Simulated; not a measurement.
Molecular dynamics of CH3SSi

The input (input.yaml):

```yaml
crystal:
  periodic: [false, false, false]
  atoms:
    - { symbol: Si, position_ang: [-0.856383, 0.353902, -0.79593] }
    - { symbol: C, position_ang: [0.112769, -0.486447, 0.345028] }
    - { symbol: S, position_ang: [1.081898, -0.356086, 1.796463] }
    - { symbol: H, position_ang: [-1.67661, -0.441024, -1.753136] }
    - { symbol: H, position_ang: [-0.917376, 1.847189, -0.920539] }
    - { symbol: H, position_ang: [2.255712, -0.917525, 1.328114] }
magnetization:
  spin_polarized: true
  initial_magnetization: 1
basis:
  gaussian: { orbitals: "6-31G" }
hamiltonian:
  xc: pbe0
  dispersion: d4
md:
  timestep: 0.25
  n_steps: 166
  ensemble: nve
  temperature: 700.0
  initial_velocities: maxwell_boltzmann
  seed: 827063
```

Command:

```bash
$ dft run input.yaml --threads 1 --pin off --max-ram 2048MiB --backend cpu --events-out ev --progress --plain --runs-dir out
```

It starts from a relaxed structure.

Output, in part (one step line in 3, the closing report, with atoms numbered from 0):

```
md step     0: t =     0.00 fs  T =   700.0 K  F+E_penalty+E_count = -19783.77677112 eV  E_kin = 0.361928 eV  conserved = -19783.41484312 eV  (44 SCF iters)
md step     3: t =     0.75 fs  T =   676.5 K  F+E_penalty+E_count = -19783.76459840 eV  E_kin = 0.349784 eV  conserved = -19783.41481415 eV  (31 SCF iters)
md step     6: t =     1.50 fs  T =   614.1 K  F+E_penalty+E_count = -19783.73225461 eV  E_kin = 0.317524 eV  conserved = -19783.41473064 eV  (31 SCF iters)
md step     9: t =     2.25 fs  T =   535.6 K  F+E_penalty+E_count = -19783.69155672 eV  E_kin = 0.276932 eV  conserved = -19783.41462464 eV  (31 SCF iters)
md step    12: t =     3.00 fs  T =   469.4 K  F+E_penalty+E_count = -19783.65723089 eV  E_kin = 0.242686 eV  conserved = -19783.41454517 eV  (31 SCF iters)
md step    15: t =     3.75 fs  T =   436.6 K  F+E_penalty+E_count = -19783.64025744 eV  E_kin = 0.225726 eV  conserved = -19783.41453185 eV  (31 SCF iters)
md step    18: t =     4.50 fs  T =   440.8 K  F+E_penalty+E_count = -19783.64251649 eV  E_kin = 0.227928 eV  conserved = -19783.41458839 eV  (31 SCF iters)
md step    21: t =     5.25 fs  T =   467.3 K  F+E_penalty+E_count = -19783.65629086 eV  E_kin = 0.241611 eV  conserved = -19783.41468012 eV  (30 SCF iters)
md step    24: t =     6.00 fs  T =   491.4 K  F+E_penalty+E_count = -19783.66881971 eV  E_kin = 0.254058 eV  conserved = -19783.41476171 eV  (30 SCF iters)
md step    27: t =     6.75 fs  T =   490.6 K  F+E_penalty+E_count = -19783.66845830 eV  E_kin = 0.253655 eV  conserved = -19783.41480340 eV  (30 SCF iters)
md step    30: t =     7.50 fs  T =   453.0 K  F+E_penalty+E_count = -19783.64903799 eV  E_kin = 0.234243 eV  conserved = -19783.41479502 eV  (28 SCF iters)
md step    33: t =     8.25 fs  T =   380.7 K  F+E_penalty+E_count = -19783.61159357 eV  E_kin = 0.196855 eV  conserved = -19783.41473843 eV  (30 SCF iters)
md step    36: t =     9.00 fs  T =   289.0 K  F+E_penalty+E_count = -19783.56407867 eV  E_kin = 0.149430 eV  conserved = -19783.41464872 eV  (30 SCF iters)
md step    39: t =     9.75 fs  T =   202.2 K  F+E_penalty+E_count = -19783.51909302 eV  E_kin = 0.104536 eV  conserved = -19783.41455744 eV  (30 SCF iters)
md step    42: t =    10.50 fs  T =   144.5 K  F+E_penalty+E_count = -19783.48924041 eV  E_kin = 0.074733 eV  conserved = -19783.41450750 eV  (28 SCF iters)
md step    45: t =    11.25 fs  T =   129.4 K  F+E_penalty+E_count = -19783.48141882 eV  E_kin = 0.066896 eV  conserved = -19783.41452288 eV  (29 SCF iters)
md step    48: t =    12.00 fs  T =   152.8 K  F+E_penalty+E_count = -19783.49357668 eV  E_kin = 0.078986 eV  conserved = -19783.41459054 eV  (29 SCF iters)
md step    51: t =    12.75 fs  T =   196.7 K  F+E_penalty+E_count = -19783.51639229 eV  E_kin = 0.101719 eV  conserved = -19783.41467298 eV  (30 SCF iters)
md step    54: t =    13.50 fs  T =   238.9 K  F+E_penalty+E_count = -19783.53828184 eV  E_kin = 0.123544 eV  conserved = -19783.41473743 eV  (29 SCF iters)
md step    57: t =    14.25 fs  T =   261.6 K  F+E_penalty+E_count = -19783.55003092 eV  E_kin = 0.135262 eV  conserved = -19783.41476849 eV  (30 SCF iters)
md step    60: t =    15.00 fs  T =   256.2 K  F+E_penalty+E_count = -19783.54720407 eV  E_kin = 0.132442 eV  conserved = -19783.41476184 eV  (29 SCF iters)
md step    63: t =    15.75 fs  T =   224.8 K  F+E_penalty+E_count = -19783.53096198 eV  E_kin = 0.116246 eV  conserved = -19783.41471607 eV  (29 SCF iters)
md step    66: t =    16.50 fs  T =   180.8 K  F+E_penalty+E_count = -19783.50810668 eV  E_kin = 0.093468 eV  conserved = -19783.41463879 eV  (29 SCF iters)
md step    69: t =    17.25 fs  T =   145.4 K  F+E_penalty+E_count = -19783.48974635 eV  E_kin = 0.075190 eV  conserved = -19783.41455595 eV  (29 SCF iters)
md step    72: t =    18.00 fs  T =   141.0 K  F+E_penalty+E_count = -19783.48741981 eV  E_kin = 0.072910 eV  conserved = -19783.41451012 eV  (25 SCF iters)
md step    75: t =    18.75 fs  T =   179.5 K  F+E_penalty+E_count = -19783.50735789 eV  E_kin = 0.092825 eV  conserved = -19783.41453298 eV  (28 SCF iters)
md step    78: t =    19.50 fs  T =   254.8 K  F+E_penalty+E_count = -19783.54634578 eV  E_kin = 0.131727 eV  conserved = -19783.41461832 eV  (30 SCF iters)
md step    81: t =    20.25 fs  T =   344.0 K  F+E_penalty+E_count = -19783.59260934 eV  E_kin = 0.177885 eV  conserved = -19783.41472471 eV  (30 SCF iters)
md step    84: t =    21.00 fs  T =   419.0 K  F+E_penalty+E_count = -19783.63141803 eV  E_kin = 0.216615 eV  conserved = -19783.41480290 eV  (30 SCF iters)
md step    87: t =    21.75 fs  T =   458.3 K  F+E_penalty+E_count = -19783.65175959 eV  E_kin = 0.236937 eV  conserved = -19783.41482308 eV  (31 SCF iters)
md step    90: t =    22.50 fs  T =   456.3 K  F+E_penalty+E_count = -19783.65072086 eV  E_kin = 0.235942 eV  conserved = -19783.41477902 eV  (44 SCF iters)
md step    93: t =    23.25 fs  T =   424.8 K  F+E_penalty+E_count = -19783.63433669 eV  E_kin = 0.219646 eV  conserved = -19783.41469068 eV  (30 SCF iters)
md step    96: t =    24.00 fs  T =   387.2 K  F+E_penalty+E_count = -19783.61479468 eV  E_kin = 0.200196 eV  conserved = -19783.41459889 eV  (30 SCF iters)
md step    99: t =    24.75 fs  T =   367.7 K  F+E_penalty+E_count = -19783.60467318 eV  E_kin = 0.190124 eV  conserved = -19783.41454956 eV  (30 SCF iters)
md step   102: t =    25.50 fs  T =   379.5 K  F+E_penalty+E_count = -19783.61078543 eV  E_kin = 0.196223 eV  conserved = -19783.41456215 eV  (30 SCF iters)
md step   105: t =    26.25 fs  T =   419.5 K  F+E_penalty+E_count = -19783.63150892 eV  E_kin = 0.216891 eV  conserved = -19783.41461829 eV  (31 SCF iters)
md step   108: t =    27.00 fs  T =   472.8 K  F+E_penalty+E_count = -19783.65913472 eV  E_kin = 0.244453 eV  conserved = -19783.41468171 eV  (30 SCF iters)
md step   111: t =    27.75 fs  T =   522.0 K  F+E_penalty+E_count = -19783.68461285 eV  E_kin = 0.269885 eV  conserved = -19783.41472823 eV  (31 SCF iters)
md step   114: t =    28.50 fs  T =   553.6 K  F+E_penalty+E_count = -19783.70098646 eV  E_kin = 0.286232 eV  conserved = -19783.41475408 eV  (31 SCF iters)
md step   117: t =    29.25 fs  T =   560.2 K  F+E_penalty+E_count = -19783.70438124 eV  E_kin = 0.289620 eV  conserved = -19783.41476109 eV  (31 SCF iters)
md step   120: t =    30.00 fs  T =   539.9 K  F+E_penalty+E_count = -19783.69389470 eV  E_kin = 0.279147 eV  conserved = -19783.41474762 eV  (32 SCF iters)
md step   123: t =    30.75 fs  T =   497.3 K  F+E_penalty+E_count = -19783.67183253 eV  E_kin = 0.257125 eV  conserved = -19783.41470771 eV  (31 SCF iters)
md step   126: t =    31.50 fs  T =   444.1 K  F+E_penalty+E_count = -19783.64425739 eV  E_kin = 0.229613 eV  conserved = -19783.41464430 eV  (32 SCF iters)
md step   129: t =    32.25 fs  T =   397.9 K  F+E_penalty+E_count = -19783.62032598 eV  E_kin = 0.205746 eV  conserved = -19783.41457993 eV  (33 SCF iters)
md step   132: t =    33.00 fs  T =   376.0 K  F+E_penalty+E_count = -19783.60895353 eV  E_kin = 0.194400 eV  conserved = -19783.41455361 eV  (32 SCF iters)
md step   135: t =    33.75 fs  T =   384.9 K  F+E_penalty+E_count = -19783.61362074 eV  E_kin = 0.199028 eV  conserved = -19783.41459233 eV  (32 SCF iters)
md step   138: t =    34.50 fs  T =   414.5 K  F+E_penalty+E_count = -19783.62900699 eV  E_kin = 0.214325 eV  conserved = -19783.41468211 eV  (31 SCF iters)
md step   141: t =    35.25 fs  T =   441.4 K  F+E_penalty+E_count = -19783.64298713 eV  E_kin = 0.228215 eV  conserved = -19783.41477175 eV  (32 SCF iters)
md step   144: t =    36.00 fs  T =   442.3 K  F+E_penalty+E_count = -19783.64349494 eV  E_kin = 0.228688 eV  conserved = -19783.41480670 eV  (31 SCF iters)
md step   147: t =    36.75 fs  T =   408.0 K  F+E_penalty+E_count = -19783.62573940 eV  E_kin = 0.210972 eV  conserved = -19783.41476744 eV  (31 SCF iters)
md step   150: t =    37.50 fs  T =   348.5 K  F+E_penalty+E_count = -19783.59488040 eV  E_kin = 0.180199 eV  conserved = -19783.41468140 eV  (31 SCF iters)
md step   153: t =    38.25 fs  T =   285.7 K  F+E_penalty+E_count = -19783.56231212 eV  E_kin = 0.147707 eV  conserved = -19783.41460558 eV  (31 SCF iters)
md step   156: t =    39.00 fs  T =   239.0 K  F+E_penalty+E_count = -19783.53816621 eV  E_kin = 0.123584 eV  conserved = -19783.41458184 eV  (32 SCF iters)
md step   159: t =    39.75 fs  T =   215.0 K  F+E_penalty+E_count = -19783.52577076 eV  E_kin = 0.111165 eV  conserved = -19783.41460603 eV  (31 SCF iters)
md step   162: t =    40.50 fs  T =   207.6 K  F+E_penalty+E_count = -19783.52198951 eV  E_kin = 0.107347 eV  conserved = -19783.41464274 eV  (31 SCF iters)
md step   165: t =    41.25 fs  T =   207.0 K  F+E_penalty+E_count = -19783.52171070 eV  E_kin = 0.107048 eV  conserved = -19783.41466316 eV  (32 SCF iters)
md step   166: t =    41.50 fs  T =   207.1 K  F+E_penalty+E_count = -19783.52175371 eV  E_kin = 0.107089 eV  conserved = -19783.41466519 eV  (48 SCF iters)
Total energy: -19783.52177945 eV, -727.0310156419 hartree
Atom 0 at    -0.912011     0.376919    -0.861737 Å, force     0.084239    -1.512252     0.141659 eV/Å
Atom 1 at     0.137091    -0.424761     0.320281 Å, force    -0.023398     0.750865     0.483547 eV/Å
Atom 2 at     1.135907    -0.380313     1.866824 Å, force    -0.913942    -0.057001    -1.514247 eV/Å
Atom 3 at    -1.652890    -0.670750    -1.777408 Å, force     0.561785     0.930703     0.675215 eV/Å
Atom 4 at    -1.223017     1.835424    -1.096119 Å, force     0.208129    -0.194498     0.133410 eV/Å
Atom 5 at     2.079970    -1.281831     1.418484 Å, force     0.083187     0.082183     0.080416 eV/Å
Dipole moment:     0.070892     0.045498    -0.166797 e Å
```

The run went to its last step. The conserved energy stayed within 0.056 meV per atom of its start (net change 0.03 meV per atom), so the integration is sound. A run of 0.042 ps of so small a system gives no equilibrium averages. Limits of this set-up: no polarisation functions.

The same pairs are bonded in the first frame and the last. Pairs count as bonded within 1.25 times the sum of covalent radii (0.12 Å more for H–H).

Last frame:

```xyz
6
Properties=species:S:1:pos:R:3
Si -0.912 0.377 -0.862
C 0.137 -0.425 0.320
S 1.136 -0.380 1.867
H -1.653 -0.671 -1.777
H -1.223 1.835 -1.096
H 2.080 -1.282 1.419
```

Time of the run: 5.3 min on 1 thread of Arm Neoverse V2, with other jobs on the host, peak memory 0.2 GiB.
